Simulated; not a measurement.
Input:

Input:
```yaml
crystal:
  periodic: [false, false, false]
  atoms:
    - {symbol: C, position_ang: [1.14502538, -0.38142530, 0.14741238]}
    - {symbol: C, position_ang: [0.03204805, 0.65710997, 0.11064372]}
    - {symbol: O, position_ang: [-1.23308689, -0.12617052, -0.21931843]}
    - {symbol: H, position_ang: [-1.79541147, 0.09447728, 0.52177410]}
    - {symbol: H, position_ang: [0.20752425, 1.23918759, -0.81929277]}
    - {symbol: H, position_ang: [2.11943237, 0.13014009, 0.16693320]}
    - {symbol: H, position_ang: [1.09945895, -1.00981192, 1.05044502]}
    - {symbol: H, position_ang: [1.17125044, -1.09873694, -0.71364874]}
basis:
  gaussian:
    orbitals: def2-TZVPD
hamiltonian:
  xc: {name: BHLYP}
total_charge: -1
output: {forces: true}
```

Task: Which total energy does the run end on?

Result: -154.32994 Eh (BHLYP/def2-TZVPD). The basis has 159 functions.
